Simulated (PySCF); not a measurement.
## Core-level binding energies of chloroketene

Chloroketene, C₂HClO.
Atom-mapped SMILES: `[O:1]=[C:2]=[CH:3][Cl:4]`

Structure used (PBE0-D3(BJ)/def2-SVP), in Å, numbered top down from 1:
```
atom  x, y, z in Å
O1     1.967   -0.347   -0.255
C2     0.842   -0.092   -0.124
C3    -0.435    0.209    0.021
Cl4   -1.582   -0.993    0.497
H5    -0.781    1.228   -0.156
```

The calculation used delta-SCF UKS SCAN, pcX-2 on the ionised atom, pcseg-1 elsewhere, spin-free X2C (PySCF 2.14.0). Vertical ΔSCF values, vacuum level as zero.

Problem. Give the core binding energies atom by atom.

Solution. 
```
atom(s)                            bonded to     level  binding energy (eV)  2p1/2 (eV)  above the level's lowest (eV)  count
    Cl4                                    C  Cl 2p3/2               207.05      208.70                           0.00      1
     C3            Cl, C (double bond) and H      C 1s               292.56           –                           0.00      1
     C2  O (double bond) and C (double bond)      C 1s               294.76           –                          +2.20      1
     O1                      C (double bond)      O 1s               540.45           –                           0.00      1
    Cl4                                    C     Cl 1s              2829.68           –                           0.00      1
```

The listed C 1s values span 2.20 eV, from C3 (bonded to Cl, C (double bond) and H) to C2 (bonded to O (double bond) and C (double bond)).

Problem. Which photon energy gives electrons from Cl 2p3/2 of Cl4 a kinetic energy of 150 eV, and what is their de Broglie wavelength?

Solution. hν = 207.05 + 150 = 357.05 eV, recoil neglected; λ = 12.264 Å/√(E/eV) = 1.00 Å.

The unrestricted hole states depart most from a pure doublet (⟨S²⟩ = 0.75; over 0.85 named) for C 1s of C2 (0.87), which makes this value less certain. Spin–orbit coupling isn't in the SCF: each 2p doublet comes from a relaxed spin-free hole plus a matrix of the shell (mean-field spin–orbit coupling and the ground-state 2p splitting), with 2p3/2 averaged over its two sublevels. 2p1/2 minus 2p3/2 (ligand field included): Cl 1.66 eV. Geometry: PBE0-D3(BJ)/def2-SVP; no solvent, vibrations or thermal averaging.

Run time: the PySCF run behind this (5 atoms in its input) needed 9.2 s of wall time on one thread (processor not recorded).
